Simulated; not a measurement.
## Molecular dynamics of BH7NP

The input (input.yaml):

```yaml
crystal:
  periodic: [false, false, false]
  atoms:
    - { symbol: B, position_ang: [0.062471, 0.171496, 0.407238] }
    - { symbol: "N", position_ang: [-0.121967, -0.199886, 1.89863] }
    - { symbol: H, position_ang: [-0.898191, -0.800681, 2.158214] }
    - { symbol: H, position_ang: [0.704934, -0.355501, 2.466755] }
    - { symbol: H, position_ang: [1.207241, 0.232352, 0.02528] }
    - { symbol: H, position_ang: [-0.782576, -0.268006, -0.335589] }
    - { symbol: P, position_ang: [-0.451916, 2.332336, 0.272958] }
    - { symbol: H, position_ang: [-1.723276, 2.566549, 0.883754] }
    - { symbol: H, position_ang: [0.300934, 3.057475, 1.248297] }
    - { symbol: H, position_ang: [-0.388353, 1.122166, 1.501064] }
basis:
  gaussian: { orbitals: def2-SVP }
hamiltonian:
  xc: b3lyp
md:
  timestep: 0.5
  n_steps: 200
  ensemble: nve
  temperature: 100.0
  initial_velocities: maxwell_boltzmann
  seed: 10291
```

Run as:

```bash
$ dft run input.yaml --threads 1 --pin off --max-ram 2048MiB --backend cpu --events-out ev --progress --plain --runs-dir out
```

It starts at the highest image of a converged band. Of that band: Neighbouring images differ by up to 1.7 eV, so the band resolves the path poorly. A vibrational analysis at the climbing image gives one clearly imaginary mode, 1339i cm⁻¹: a first-order saddle point.

Output, in part (one step line in 7, the closing report, with atoms numbered from 0):

```
md step     0: t =     0.00 fs  T =   100.0 K  F+E_penalty+E_count = -11564.01442701 eV  E_kin = 0.103408 eV  conserved = -11563.91101901 eV  (25 SCF iters)
md step     7: t =     3.50 fs  T =    54.9 K  F+E_penalty+E_count = -11563.96728384 eV  E_kin = 0.056777 eV  conserved = -11563.91050670 eV  (23 SCF iters)
md step    14: t =     7.00 fs  T =    52.6 K  F+E_penalty+E_count = -11563.96510560 eV  E_kin = 0.054362 eV  conserved = -11563.91074330 eV  (23 SCF iters)
md step    21: t =    10.50 fs  T =    42.3 K  F+E_penalty+E_count = -11563.95421058 eV  E_kin = 0.043715 eV  conserved = -11563.91049598 eV  (23 SCF iters)
md step    28: t =    14.00 fs  T =   110.3 K  F+E_penalty+E_count = -11564.02476131 eV  E_kin = 0.114020 eV  conserved = -11563.91074161 eV  (28 SCF iters)
md step    35: t =    17.50 fs  T =   229.0 K  F+E_penalty+E_count = -11564.14768715 eV  E_kin = 0.236797 eV  conserved = -11563.91089032 eV  (27 SCF iters)
md step    42: t =    21.00 fs  T =   284.2 K  F+E_penalty+E_count = -11564.20450425 eV  E_kin = 0.293882 eV  conserved = -11563.91062251 eV  (25 SCF iters)
md step    49: t =    24.50 fs  T =   519.1 K  F+E_penalty+E_count = -11564.44834251 eV  E_kin = 0.536770 eV  conserved = -11563.91157225 eV  (27 SCF iters)
md step    56: t =    28.00 fs  T =   651.8 K  F+E_penalty+E_count = -11564.58442910 eV  E_kin = 0.674025 eV  conserved = -11563.91040375 eV  (28 SCF iters)
md step    63: t =    31.50 fs  T =   997.4 K  F+E_penalty+E_count = -11564.94297025 eV  E_kin = 1.031355 eV  conserved = -11563.91161524 eV  (27 SCF iters)
md step    70: t =    35.00 fs  T =  1187.6 K  F+E_penalty+E_count = -11565.13837714 eV  E_kin = 1.228113 eV  conserved = -11563.91026438 eV  (28 SCF iters)
md step    77: t =    38.50 fs  T =  1468.8 K  F+E_penalty+E_count = -11565.43061634 eV  E_kin = 1.518877 eV  conserved = -11563.91173934 eV  (27 SCF iters)
md step    84: t =    42.00 fs  T =  1481.5 K  F+E_penalty+E_count = -11565.44236809 eV  E_kin = 1.531986 eV  conserved = -11563.91038258 eV  (28 SCF iters)
md step    91: t =    45.50 fs  T =  1686.9 K  F+E_penalty+E_count = -11565.65595651 eV  E_kin = 1.744440 eV  conserved = -11563.91151647 eV  (27 SCF iters)
md step    98: t =    49.00 fs  T =  1682.9 K  F+E_penalty+E_count = -11565.65061100 eV  E_kin = 1.740301 eV  conserved = -11563.91030995 eV  (27 SCF iters)
md step   105: t =    52.50 fs  T =  1779.1 K  F+E_penalty+E_count = -11565.75130497 eV  E_kin = 1.839780 eV  conserved = -11563.91152543 eV  (27 SCF iters)
md step   112: t =    56.00 fs  T =  1686.9 K  F+E_penalty+E_count = -11565.65492805 eV  E_kin = 1.744403 eV  conserved = -11563.91052503 eV  (27 SCF iters)
md step   119: t =    59.50 fs  T =  1777.9 K  F+E_penalty+E_count = -11565.74958101 eV  E_kin = 1.838443 eV  conserved = -11563.91113805 eV  (27 SCF iters)
md step   126: t =    63.00 fs  T =  1765.4 K  F+E_penalty+E_count = -11565.73623040 eV  E_kin = 1.825590 eV  conserved = -11563.91064008 eV  (27 SCF iters)
md step   133: t =    66.50 fs  T =  1770.5 K  F+E_penalty+E_count = -11565.74206031 eV  E_kin = 1.830807 eV  conserved = -11563.91125316 eV  (27 SCF iters)
md step   140: t =    70.00 fs  T =  1696.6 K  F+E_penalty+E_count = -11565.66503544 eV  E_kin = 1.754389 eV  conserved = -11563.91064635 eV  (28 SCF iters)
md step   147: t =    73.50 fs  T =  1773.2 K  F+E_penalty+E_count = -11565.74468069 eV  E_kin = 1.833625 eV  conserved = -11563.91105554 eV  (28 SCF iters)
md step   154: t =    77.00 fs  T =  1772.6 K  F+E_penalty+E_count = -11565.74383412 eV  E_kin = 1.832965 eV  conserved = -11563.91086896 eV  (24 SCF iters)
md step   161: t =    80.50 fs  T =  1795.3 K  F+E_penalty+E_count = -11565.76777274 eV  E_kin = 1.856456 eV  conserved = -11563.91131669 eV  (27 SCF iters)
md step   168: t =    84.00 fs  T =  1736.2 K  F+E_penalty+E_count = -11565.70608825 eV  E_kin = 1.795390 eV  conserved = -11563.91069819 eV  (27 SCF iters)
md step   175: t =    87.50 fs  T =  1750.6 K  F+E_penalty+E_count = -11565.72111790 eV  E_kin = 1.810295 eV  conserved = -11563.91082304 eV  (27 SCF iters)
md step   182: t =    91.00 fs  T =  1795.0 K  F+E_penalty+E_count = -11565.76713682 eV  E_kin = 1.856195 eV  conserved = -11563.91094181 eV  (27 SCF iters)
md step   189: t =    94.50 fs  T =  1835.4 K  F+E_penalty+E_count = -11565.80941072 eV  E_kin = 1.897991 eV  conserved = -11563.91142007 eV  (27 SCF iters)
md step   196: t =    98.00 fs  T =  1740.7 K  F+E_penalty+E_count = -11565.71074793 eV  E_kin = 1.800031 eV  conserved = -11563.91071738 eV  (28 SCF iters)
md step   200: t =   100.00 fs  T =  1698.6 K  F+E_penalty+E_count = -11565.66713279 eV  E_kin = 1.756533 eV  conserved = -11563.91059976 eV  (24 SCF iters)
Total energy: -11565.66742852 eV, -425.0304385071 hartree
Atom 0 at     0.482959    -1.652419     0.820561 Å, force     0.883637     0.781093    -0.503841 eV/Å
Atom 1 at     0.181184    -1.568762     2.170872 Å, force    -0.153896     0.061053    -0.332940 eV/Å
Atom 2 at    -0.682973    -1.958879     2.520736 Å, force     0.034532    -0.094605     0.459883 eV/Å
Atom 3 at     0.704581    -0.956550     2.792101 Å, force    -0.284386    -0.186846     0.052153 eV/Å
Atom 4 at     1.440022    -0.949622     0.442191 Å, force    -0.467574    -0.593853     0.070184 eV/Å
Atom 5 at    -0.156981    -2.316366     0.031716 Å, force    -0.013327     0.035279     0.254310 eV/Å
Atom 6 at    -0.795126     3.602353     0.131368 Å, force     0.473450     1.547249    -1.283669 eV/Å
Atom 7 at    -1.068931     2.954443    -1.133622 Å, force     0.001471     0.129668     0.299659 eV/Å
Atom 8 at     0.614116     3.360991    -0.007597 Å, force    -0.105387    -0.102781     0.131549 eV/Å
Atom 9 at    -0.604924     4.977054    -0.562569 Å, force    -0.368520    -1.576257     0.852714 eV/Å
Dipole moment:    -0.074592     0.039587     0.319923 e Å
```

The run went to its last step. The conserved energy stayed within 0.096 meV per atom of its start (net change 0.042 meV per atom), so the integration is sound. The kinetic energy rose, since the run started high on the potential surface and went downhill. It ends in pieces (BH4N + H3P), so much of that is their flight and rotation, not heat. A run of 0.1 ps of so small a system gives no equilibrium averages. The orbitals stay closed-shell, which can raise the energy where a bond breaks towards radicals; this wasn't checked here.

Between its relaxed ends the band would form B1–P7, N2–H10 and break P7–H10. These pairs go: B1–P7 2.23 → 5.45 Å, N2–H10 1.41 → 7.14 Å, P7–H10 1.73 → 1.55 Å. In the last frame they stand as before the step (other bonds may differ from the relaxed reactants and products). It ends as BH4N + H3P. Pairs count as bonded within 1.25 times the sum of covalent radii (0.12 Å more for H–H).

Last frame:

```xyz
10
Properties=species:S:1:pos:R:3
B 0.483 -1.652 0.821
N 0.181 -1.569 2.171
H -0.683 -1.959 2.521
H 0.705 -0.957 2.792
H 1.440 -0.950 0.442
H -0.157 -2.316 0.032
P -0.795 3.602 0.131
H -1.069 2.954 -1.134
H 0.614 3.361 -0.008
H -0.605 4.977 -0.563
```

The run took 9 min on 1 thread of Arm Neoverse V1, with other jobs on the host, peak memory 0.17 GiB.
